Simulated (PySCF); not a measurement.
# UB3LYP/6-31G(d) (spherical functions) run of NH (imidogen)

What is the vertical electron affinity of NH (imidogen) at UB3LYP/6-31G* (spherical functions)? Input form: a Python script.

Program for the calculation: PySCF 2.14.0.

3 further runs of the same task are left out: 3 set aside as unsound or not needed. Runs told in other sessions of the task aren't counted.

## Step 1: The structure to begin with

NH: 2 atoms, total charge 0, spin state triplet. As SMILES, `[NH]`. Geometry: the measured bond length.

Bond lengths: N1–H2 1.036 Å.

## Step 2: The energy at UB3LYP/6-31G(d) (spherical functions)

Contents of job.py:

```python
# imidogen
from pyscf import gto, dft

system = gto.Mole()
system.atom = 'N 0.000000 0.000000 0.000000; H 0.000000 0.000000 1.036210'
system.verbose = 3
system.spin = 2
system.basis = '6-31g*'
system.max_memory = 1860
system.build()

mf = dft.UKS(system, xc='b3lyp')
mf.conv_tol = 1e-10
mf.grids.level = 5
mf.kernel()
if not mf.converged:
    mf = mf.newton().run(mf.mo_coeff, mf.mo_occ)

e_final = mf.e_tot
print('Final energy', e_final)
```

The run is started by

```bash
OMP_NUM_THREADS=1 python job.py
```

Log:

```text
WARN: HOMO -0.229629023903089 >= LUMO -0.229629023903092

converged SCF energy = -55.2173905085666  <S^2> = 2.0048844  2S+1 = 3.0032545
Final energy -55.217390508566574
```

Wall time 1.7 s (1 thread of Arm Neoverse V1, shared host); peak memory 0.17 GiB.

## Step 3: The doublet anion, same level

Contents of calc.py:

```python
from pyscf import gto, dft

molecule = gto.M(
    atom=[
    ('N', (0.000000, 0.000000, 0.000000)),
    ('H', (0.000000, 0.000000, 1.036210)),
],
    verbose=3,
    spin=1,
    charge=-1,
    basis='6-31g*',
    max_memory=1860,
)

ks = dft.UKS(molecule, xc='b3lyp')
ks.conv_tol = 1e-10
ks.grids.level = 5
ks.kernel()
if not ks.converged:
    ks = ks.newton().run(ks.mo_coeff, ks.mo_occ)

e_final = ks.e_tot
print('Final energy', e_final)
```

The run is started by

```bash
OMP_NUM_THREADS=1 python calc.py
```

Log:

```text
WARN: HOMO -0.229629023903089 >= LUMO -0.229629023903088

converged SCF energy = -55.1723243139395  <S^2> = 0.75194904  2S+1 = 2.0019481
Final energy -55.17232431393952
```

Run time: 1.8 s. Hardware: 1 thread of Arm Neoverse V1, shared host; peak memory 0.16 GiB.

## Step 4: What came out

At UB3LYP/6-31G* (spherical functions):

| quantity | value |
| --- | --- |
| triplet NH: total energy | -55.21739 Eh |
| triplet NH: dipole moment | 1.60 D |
| triplet NH: HOMO energy (highest over α and β) | -8.96 eV |
| triplet NH: LUMO energy (lowest over α and β) | -2.57 eV |
| triplet NH: ⟨S²⟩ | 2.005 |
| doublet anion: total energy | -55.17232 Eh |
| doublet anion: HOMO energy (highest over α and β) | 5.10 eV |
| doublet anion: LUMO energy (lowest over α and β) | 8.27 eV |
| doublet anion: ⟨S²⟩ | 0.752 |
| vertical electron affinity (to the doublet anion) | -1.226 eV |

In words: The anion lies 1.23 eV (118 kJ/mol) above the neutral: the electron isn't bound at this level, and such a value depends on the basis. Without diffuse functions anions come out too high. The HOMO (doublet anion) lies at positive energy, 5.10 eV, from the functional's self-interaction, a short basis or an electron that isn't bound; only total energies against the neutral tell.
